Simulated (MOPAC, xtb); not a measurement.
Complex: H2O (SMILES O) (first 3 atoms) with CH4O (SMILES CO); geometry from B3LYP-D3(BJ)/def2-TZVP, rigid monomers moved along the line of their centres of mass till O1···H9 is 2.68 Å.
(charge 0, multiplicity 1):
```json
[
 {"atom": "O", "x (Å)": "0.1449", "y (Å)": "-0.0084", "z (Å)": "-0.1527"},
 {"atom": "H", "x (Å)": "-0.3232", "y (Å)": "-0.7063", "z (Å)": "-0.6240"},
 {"atom": "H", "x (Å)": "-0.1457", "y (Å)": "0.8188", "z (Å)": "-0.5522"},
 {"atom": "C", "x (Å)": "0.6414", "y (Å)": "-0.2874", "z (Å)": "4.2063"},
 {"atom": "O", "x (Å)": "-0.5248", "y (Å)": "-0.0992", "z (Å)": "3.4280"},
 {"atom": "H", "x (Å)": "1.1434", "y (Å)": "-1.2368", "z (Å)": "3.9822"},
 {"atom": "H", "x (Å)": "0.3377", "y (Å)": "-0.3030", "z (Å)": "5.2534"},
 {"atom": "H", "x (Å)": "1.3669", "y (Å)": "0.5248", "z (Å)": "4.0733"},
 {"atom": "H", "x (Å)": "-0.2715", "y (Å)": "-0.0847", "z (Å)": "2.4925"}
]
```

Counterpoise-corrected where a basis set is named; no monomer relaxation.

The state reached by AM1, PM3 isn't checked.

Run with MOPAC for AM1, PM3 (differences of heats of formation); xtb for the GFN methods. Values without a source in brackets are computed.

Problem. One of these levels gives -1.69 kcal/mol for the interaction energy. Which?
A) AM1
B) PM3
C) GFN-FF

Solution. A, AM1. The others give -2.99 (GFN-FF), -1.36 (PM3)
